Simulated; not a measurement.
Geometry (Å), basis def2-TZVPD:
```xyz
2

N      0.00000     0.00000    -0.12998
H      0.00000     0.00000     0.90986
```

Output of a run of the program:

```
WARN dft: RAYON_NUM_THREADS=1 ignored (pool sized by the plan → 1); use --threads N
Functional definition: PBE
integrals: 0.00 GiB planned
230 factors; their error is unknown
mean field: 0.08 GiB planned
mean field evaluation 1: about -1499.5335 eV, gradient 2.1e1 eV
mean field evaluation 2: about -1493.5837 eV, gradient 4.3e1 eV
mean field evaluation 4: about -1501.5389 eV, gradient 7.0e-1 eV
mean field evaluation 8: about -1501.5329 eV, gradient 5.4e-2 eV
mean field evaluation 16: about -1501.5412 eV, gradient 2.9e-1 eV
mean field -1501.53293450 eV, -55.1803175673 hartree, gradient 7.7e-5 eV, S^2 0.753780; 1 other end points of the search recorded, 0 dependent functions left out
reference -1501.53296085 eV, -55.1803185355 hartree; 5, 4 occupied and 41, 42 virtual orbitals, 230 factors
Total energy: -1501.53296085 eV, -55.1803185355 hartree
```

**Question.** Write an input that produces this run.

**Answer.** One answer among several that fit: 
Input:
```yaml
crystal:
  periodic: [false, false, false]
  atoms:
    - {symbol: N, position_ang: [-0.00000000, -0.00000000, -0.12998002]}
    - {symbol: H, position_ang: [0.00000000, 0.00000000, 0.90986017]}
basis:
  gaussian:
    orbitals: def2-TZVPD
hamiltonian:
  xc: {name: PBE}
total_charge: -1
magnetization: {spin_polarized: true, initial_magnetization: 1}
```
